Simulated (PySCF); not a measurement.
Ionisation of isobutyraldehyde

Molecule: isobutyraldehyde, `CC(C)C=O` (C4H8O). Numbering: `[CH3:1][CH:2]([CH3:3])[CH:4]=[O:5]`

Computed at ωB97X-D3(BJ)/ma-def2-TZVP // PBE0-D3(BJ)/def2-SVP with PySCF (density fitting, grid level 2). The prefix ma- adds one diffuse s and one diffuse p function on all atoms but H. ωB97X-D3(BJ) is ωB97X-V with D3(BJ) in place of VV10. Thermal corrections: PBE0-D3(BJ)/def2-SVP frequencies, unscaled, ideal gas at 298.15 K and 1 bar, quasi-RRHO entropy.

Frontier levels of the parent: HOMO -9.86 eV, LUMO 1.00 eV.

Oxidation to the radical cation:
```
Vertical ionisation energy (electronic)              : 9.84 eV
Adiabatic ionisation energy (with zero-point energy) : 9.63 eV
Adiabatic, electronic part                           : 9.71 eV
Vertical gap at the product's structure              : 9.47 eV
Inner reorganisation energy (four-point)             : 379 meV
Relaxation of product / of parent                    : 134 / 246 meV
⟨S²⟩ of the product                                  : 0.758
Largest spin populations                             : O5 0.64, C2 0.20, H (on C4) 0.10
Largest changes of atomic charge                     : O5 0.39, H (on C4) 0.17, C2 0.09
Distances that move most (Å)                         : C2–C4 1.509 → 1.588; C4–O5 1.200 → 1.178; C1–C2 1.528 → 1.517; C2–C3 1.527 → 1.516
```

Measured values (NIST Chemistry WebBook, evaluated or the median of agreeing entries): vertical ionisation energy 9.82 eV (computed 9.84, difference 0.02); adiabatic ionisation energy 9.71 eV (computed 9.63, difference -0.08).

Structures, frequencies and single points took 14 min of wall time on 1 thread of Arm Neoverse V2 (shared host), launched as `OMP_NUM_THREADS=1 python redox_run.py task.json out`.
